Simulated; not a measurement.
Mulliken charges of C₃H₃FOS (`FC1CC(=S)O1`) from PBE/def2-TZVPP (PBE0-D4/def2-TZVP geometry).

| atom | x (Å) | y (Å) | z (Å) | charge (e) |
| --- | --- | --- | --- | --- |
| F1 | -0.953 | -0.867 | 1.601 | -0.149 |
| C2 | -0.837 | -0.403 | 0.340 | 0.185 |
| C3 | 0.557 | -0.489 | -0.260 | -0.081 |
| C4 | 0.471 | 1.017 | -0.247 | 0.128 |
| S5 | 1.353 | 2.260 | -0.722 | -0.215 |
| O6 | -0.763 | 1.028 | 0.334 | -0.126 |
| H7 | -1.693 | -0.752 | -0.240 | 0.072 |
| H8 | 1.302 | -0.898 | 0.423 | 0.094 |
| H9 | 0.653 | -0.942 | -1.245 | 0.091 |

Problem. By hand: the dipole of these point charges (1 e Å = 4.8032 D).

Solution. Σ q r = (-0.133, -0.615, -0.164) e Å, of length 0.650 e Å = 3.12 D.

Problem. How does the dipole of the full density compare? (Best estimate.)

Solution. The calculation gave: (-0.106, -0.613, -0.190) e Å, 3.12 D; the point charges give 1.00 times that, at 3° from its direction.

Point charges leave out the atoms' own dipoles, such as those of lone pairs, and Mulliken's split depends on the basis, so the close match here is no proof of good charges.

Wall times of runs on this molecule (9 atoms): PBE0-D4/def2-TZVPP single point, 2.5 s; PBE0-D4/def2-TZVP relaxation, 24 s; PBE0-D4/def2-TZVP vibrational analysis, 2 min. They ran on 4 threads of AMD EPYC 7B13. The hosts were shared, and the program was a development build.
